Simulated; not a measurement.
## A small benchmark: atomisation enthalpy at 298 K

8 molecules, all hydrocarbons; the atomisation enthalpy at 298 K in kJ/mol, computed less measured. Shapes, held fixed at every level: PBE0-D4/def2-TZVP. Flexible molecules stand in one conformer, not always the lowest. Thermal terms are harmonic and unscaled (PBE0-D4/def2-TZVP); the spin-orbit lowering of the free atoms is taken from their spectra. Programs: an electronic-structure code. Measured values: Active Thermochemical Tables, CRC Handbook of Chemistry and Physics.

Levels: A = HF/3-21G; B = r2SCAN-D4/def2-TZVPP; C = BHLYP-D4/def2-TZVPP; D = CCSD(T)/def2-SVP.

```json
{"molecule": "C2H4 (ethylene)", "from tabulated heats": "2253", "A": "-645", "B": "-5", "C": "-54", "D": "-93"}
{"molecule": "C3H4 (allene)", "from tabulated heats": "2832", "A": "-869", "B": "+14", "C": "-81", "D": "-121"}
{"molecule": "C2H6 (ethane)", "from tabulated heats": "2826", "A": "-741", "B": "-3", "C": "-47", "D": "-109"}
{"molecule": "C3H6 (propene)", "from tabulated heats": "3438", "A": "-972", "B": "+1", "C": "-78", "D": "-136"}
{"molecule": "C3H6 (cyclopropane)", "from tabulated heats": "3405", "A": "-1002", "B": "+8", "C": "-81", "D": "-134"}
{"molecule": "C3H8 (propane)", "from tabulated heats": "3999", "A": "-1067", "B": "-1", "C": "-73", "D": "-151"}
{"molecule": "C4H8 (cyclobutane)", "from tabulated heats": "4584", "A": "-1309", "B": "+4", "C": "-109", "D": "-174"}
{"molecule": "C6H10 (SMILES CC1CC=CC1)", "from tabulated heats": "6467", "A": "-1852", "B": "+18", "C": "-158", "D": "-235"}
```

Which level does best on this set, which worst, and which err to one side?


| level | kind | mean error | mean absolute error | worst case |
| --- | --- | --- | --- | --- |
| HF/3-21G | Hartree–Fock | -1057.1 | 1057.1 | C6H10 |
| r2SCAN-D4/def2-TZVPP | meta-GGA | +4.5 | 6.8 | C6H10 |
| BHLYP-D4/def2-TZVPP | global hybrid | -85.1 | 85.1 | C6H10 |
| CCSD(T)/def2-SVP | coupled cluster or CI | -144.1 | 144.1 | C6H10 |

On this set r2SCAN-D4/def2-TZVPP has the smallest mean absolute error and HF/3-21G the largest. HF/3-21G is too low in 8 of 8; r2SCAN-D4/def2-TZVPP is too high in 5 of 8; BHLYP-D4/def2-TZVPP is too low in 8 of 8; CCSD(T)/def2-SVP is too low in 8 of 8. Heats of the atoms come from ATcT where it has them. The levels differ in basis as well as in method. The tabulated value of C6H10 is in doubt (older tables, estimates, or at odds with other calculations) and kept here. Over the 7 molecules whose values aren't doubted the mean absolute errors are A 943.6; B 5.1; C 74.7; D 131.1. For HF/3-21G and CCSD(T)/def2-SVP the error tends to grow with the atomisation enthalpy. Hartree–Fock lacks correlation and underbinds. Correlated wave functions converge slowly with the basis. The set is small.

Time and hardware: 69 timed runs behind this took 0.02 s to 1.7 min of wall time each (median 0.85 s), on 1 to 4 threads of various AMD EPYC, Arm Neoverse and Intel Xeon processors (where recorded), plus one NVIDIA H100 GPU for 4 of the runs. Among them: CCSD(T)/def2-SVP single point (8 runs), 0.35 to 2.2 s each on 2 to 4 threads, plus one NVIDIA H100 GPU for one of the runs; BHLYP-D4/def2-TZVPP single point (8 runs), 0.65 to 2.7 s each on 2 to 4 threads, plus one NVIDIA H100 GPU for one of the runs; r2SCAN-D4/def2-TZVPP single point (8 runs), 1.1 to 4.8 s each on 2 to 4 threads, plus one NVIDIA H100 GPU for one of the runs; PBE0-D4/def2-TZVP vibrational analysis (8 runs), 12 s to 1.7 min each on 2 to 4 threads, plus one NVIDIA H100 GPU for one of the runs. Each time covers all that its run computed. Some hosts and some GPUs were shared with other jobs. The program was a development build.
